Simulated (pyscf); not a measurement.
Single points on ωB97X-D3(BJ)/def2-SVP structures (PySCF, gas phase).

SMILES: F[Si][SiH2]F
```xyz
6

F      2.2475     0.8049    -1.2604
Si     0.6046     0.9334    -1.1620
Si     0.5607    -0.5669     0.7153
F     -0.9665    -0.7926     1.2648
H      1.1163    -1.8990     0.3254
H      1.3843    -0.0287     1.8403
```

Task: How much does it cost (ΔH, 298 K, ωB97M-D3(BJ)/def2-TZVP) to split F–Si:–SiH₂–F (SMILES F[Si][SiH2]F) [singlet] at its F–Si bond into [F–Si=SiH₂]• + F•?

Result: F–Si to [F–Si=SiH₂]• + F•: 133.9 kcal/mol. The 7 functionals that were run give +128.2 (PBE0-D3(BJ)) to +134.0 kcal/mol (M06-2X). The F lost is the one on the SiH₂ silicon, while [F–Si=SiH₂]• is drawn with the spin on the other silicon, which keeps its F; how the spin is really shared was not checked. Other isomers of F–Si:–SiH₂–F [singlet], [F–Si=SiH₂]• were not searched in full and may lie lower. Left out: the spin-orbit lowering of F.
